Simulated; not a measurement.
# Nudged elastic band run: CH₄BF

The input (input.yaml):

```yaml
crystal:
  periodic: [false, false, false]
  atoms:
    - { symbol: B, position_ang: [0.456405, 0.012366, 0.039503] }
    - { symbol: C, position_ang: [0.796398, -0.014044, 1.561846] }
    - { symbol: H, position_ang: [-0.068041, -0.206565, 2.206463] }
    - { symbol: H, position_ang: [1.569652, -0.768533, 1.766158] }
    - { symbol: H, position_ang: [1.248551, 0.944747, 1.856662] }
    - { symbol: H, position_ang: [1.283031, 0.174042, -0.821346] }
    - { symbol: F, position_ang: [-0.800096, -0.142013, -0.378987] }
basis:
  gaussian: { orbitals: "6-31G*" }
hamiltonian:
  xc: r2scan
  dispersion: d4
neb:
  order_check: false
  images: 5
  f_tol: 0.05
  max_iterations: 60
  final_atoms:
    - { symbol: B, position_ang: [-0.5648812, 0.186715, -1.3696515] }
    - { symbol: C, position_ang: [1.26198229, -0.1379818, 1.58892769] }
    - { symbol: H, position_ang: [0.37654637, -0.74631951, 1.79320538] }
    - { symbol: H, position_ang: [2.01473225, -0.31870295, 2.36100674] }
    - { symbol: H, position_ang: [0.9851871, 0.92000361, 1.59048336] }
    - { symbol: H, position_ang: [1.67317929, -0.40677119, 0.6114176] }
    - { symbol: F, position_ang: [-1.26084608, 0.50305685, -0.34509027] }
  initial_path:
    images:
      - { positions_ang: [[0.456405, 0.012366, 0.039503], [0.796398, -0.014044, 1.561846], [-0.068041, -0.206565, 2.206463], [1.569652, -0.768533, 1.766158], [1.248551, 0.944747, 1.856662], [1.283031, 0.174042, -0.821346], [-0.800096, -0.142013, -0.378987]] }
      - { positions_ang: [[0.30550864, 0.00650316, 0.02545245], [0.88344587, -0.00825919, 1.52677474], [-0.0265945, -0.23881075, 2.07925485], [1.65421582, -0.74760983, 1.78899196], [1.26181714, 0.97175686, 1.84506396], [1.31977862, 0.11405516, -0.5601149], [-0.91227158, -0.09763542, -0.47512406]] }
      - { positions_ang: [[0.15461228, 0.00064032, 0.01140191], [0.97049375, -0.00247437, 1.49170348], [0.01485199, -0.27105649, 1.9520467], [1.73877964, -0.72668666, 1.81182592], [1.27508327, 0.99876672, 1.83346592], [1.35652623, 0.05406831, -0.29888381], [-1.02444716, -0.05325783, -0.57126113]] }
      - { positions_ang: [[0.00371592, -0.00522251, -0.00264864], [1.05754162, 0.00331044, 1.45663222], [0.05629849, -0.30330224, 1.82483856], [1.82334346, -0.70576349, 1.83465988], [1.28834941, 1.02577659, 1.82186788], [1.39327385, -0.00591853, -0.03765271], [-1.13662274, -0.00888025, -0.66739819]] }
      - { positions_ang: [[-0.18581645, 0.05875666, -0.45831626], [1.12568851, -0.04378697, 1.50073071], [0.16304778, -0.45097466, 1.81429416], [1.88713972, -0.57674331, 2.01010883], [1.1872953, 0.99051893, 1.74473971], [1.48657566, -0.13953609, 0.17870406], [-1.17803052, 0.16176545, -0.55996222]] }
      - { positions_ang: [[-0.37534883, 0.12273583, -0.91398388], [1.1938354, -0.09088439, 1.5448292], [0.26979707, -0.59864709, 1.80374977], [1.95093598, -0.44772313, 2.18555779], [1.0862412, 0.95526127, 1.66761153], [1.57987748, -0.27315364, 0.39506083], [-1.2194383, 0.33241115, -0.45252625]] }
      - { positions_ang: [[-0.5648812, 0.186715, -1.3696515], [1.26198229, -0.1379818, 1.58892769], [0.37654637, -0.74631951, 1.79320538], [2.01473225, -0.31870295, 2.36100674], [0.9851871, 0.92000361, 1.59048336], [1.67317929, -0.40677119, 0.6114176], [-1.26084608, 0.50305685, -0.34509027]] }
```

Run as:

```bash
$ dft run input.yaml --threads 1 --pin off --max-ram 2048MiB --backend cpu --events-out ev --progress --plain --runs-dir out
```

Output, in part (warnings, iteration lines, the closing report on the highest movable image, with atoms numbered from 0):

```
NEB end point (image 0): max|allowed force component| = 5.014e-3 eV/Å (the criterion of neb.relax_end_points is 1.000e-2)
NEB end point (image 6): max|allowed force component| = 2.830e-2 eV/Å (the criterion of neb.relax_end_points is 1.000e-2)
NEB iter   1: max|band force component| = 4.015e1 eV/Å  barrier→ = 8.6377 eV  barrier← = 6.1485 eV  Δτ_max = 0.2000 Å  (178 SCF iters)
NEB iter   2: max|band force component| = 3.710e0 eV/Å  barrier→ = 5.2967 eV  barrier← = 2.8076 eV  Δτ_max = 0.1950 Å  (157 SCF iters)
NEB iter   3: max|band force component| = 3.179e0 eV/Å  barrier→ = 5.0349 eV  barrier← = 2.5458 eV  Δτ_max = 0.0977 Å  (155 SCF iters)
NEB iter   4: max|band force component| = 3.067e0 eV/Å  barrier→ = 4.8472 eV  barrier← = 2.3581 eV  Δτ_max = 0.0500 Å  (152 SCF iters)
NEB iter   5: max|band force component| = 1.318e0 eV/Å  barrier→ = 4.6184 eV  barrier← = 2.1292 eV  Δτ_max = 0.1035 Å  (142 SCF iters)
NEB iter   6: max|band force component| = 7.327e-1 eV/Å  barrier→ = 4.3955 eV  barrier← = 1.9064 eV  Δτ_max = 0.2000 Å  (147 SCF iters)
NEB iter   7: max|band force component| = 1.588e0 eV/Å  barrier→ = 3.8194 eV  barrier← = 1.3302 eV  Δτ_max = 0.1012 Å  (150 SCF iters)
NEB iter   8: max|band force component| = 1.478e0 eV/Å  barrier→ = 3.8672 eV  barrier← = 1.3780 eV  Δτ_max = 0.0992 Å  (139 SCF iters)
NEB iter   9: max|band force component| = 7.024e-1 eV/Å  barrier→ = 4.1164 eV  barrier← = 1.6272 eV  Δτ_max = 0.1002 Å  (144 SCF iters)
NEB iter  10: max|band force component| = 1.748e0 eV/Å  barrier→ = 4.4102 eV  barrier← = 1.9211 eV  CI = image 3  Δτ_max = 0.0995 Å  (141 SCF iters)
NEB iter  11: max|band force component| = 1.263e0 eV/Å  barrier→ = 4.5532 eV  barrier← = 2.0640 eV  CI = image 3  Δτ_max = 0.1699 Å  (150 SCF iters)
NEB iter  12: max|band force component| = 2.089e0 eV/Å  barrier→ = 4.4757 eV  barrier← = 1.9865 eV  CI = image 3  Δτ_max = 0.0855 Å  (144 SCF iters)
NEB iter  13: max|band force component| = 5.138e-1 eV/Å  barrier→ = 4.5166 eV  barrier← = 2.0275 eV  CI = image 3  Δτ_max = 0.0590 Å  (141 SCF iters)
NEB iter  14: max|band force component| = 3.453e-1 eV/Å  barrier→ = 4.4966 eV  barrier← = 2.0075 eV  CI = image 3  Δτ_max = 0.0464 Å  (143 SCF iters)
NEB iter  15: max|band force component| = 1.006e-1 eV/Å  barrier→ = 4.4921 eV  barrier← = 2.0030 eV  CI = image 3  Δτ_max = 0.0196 Å  (146 SCF iters)
NEB iter  16: max|band force component| = 5.033e-2 eV/Å  barrier→ = 4.4914 eV  barrier← = 2.0023 eV  CI = image 3  Δτ_max = 0.0116 Å  (140 SCF iters)
NEB iter  17: max|band force component| = 2.202e-2 eV/Å  barrier→ = 4.4911 eV  barrier← = 2.0020 eV  CI = image 3  Δτ_max = 0.0000 Å  (270 SCF iters)
Total energy: -4489.84075484 eV, -164.9986044171 hartree
Atom 0 at     0.240674    -0.052534    -0.459160 Å, force     0.002808     0.004347     0.000175 eV/Å
Atom 1 at     0.954762    -0.034957     1.482856 Å, force    -0.000741    -0.008763    -0.005379 eV/Å
Atom 2 at     0.131876    -0.600037     1.934867 Å, force     0.001544     0.004714    -0.003850 eV/Å
Atom 3 at     1.922350    -0.408241     1.833769 Å, force    -0.000379     0.004947    -0.003421 eV/Å
Atom 4 at     0.860346     1.040926     1.667216 Å, force    -0.005626    -0.000860    -0.002097 eV/Å
Atom 5 at     1.305672    -0.423422    -0.006260 Å, force     0.001038    -0.005676     0.007938 eV/Å
Atom 6 at    -0.929780     0.478265    -0.222988 Å, force     0.001357     0.001291     0.006635 eV/Å
Dipole moment:     0.055621     0.003741     0.167230 e Å
```

It converged. Neighbouring images differ by up to 3.5 eV, so the band resolves the path poorly. A vibrational analysis at the climbing image gives one clearly imaginary mode, 1468i cm⁻¹: a first-order saddle point. The orbitals stay closed-shell, which can raise the energy where a bond breaks towards radicals; this wasn't checked here.

Final band (atoms are numbered from 1 in the order of the input):

```csv
image,path coordinate (Å),energy (kJ/mol),B1–C2 (Å),B1–H6 (Å),C2–H6 (Å)
0,0.00,0.0,1.56,1.20,2.44
1,0.68,1.0,1.56,1.20,2.45
2,1.36,99.9,1.59,1.15,2.05
3,2.03,433.3,2.07,1.22,1.58
4,2.64,288.7,2.50,1.70,1.15
5,3.24,244.8,3.07,2.36,1.10
6,3.84,240.2,3.49,3.05,1.09
```

The run took 2.8 min on 1 thread of Arm Neoverse V2 (shared host), peak memory 0.1 GiB.
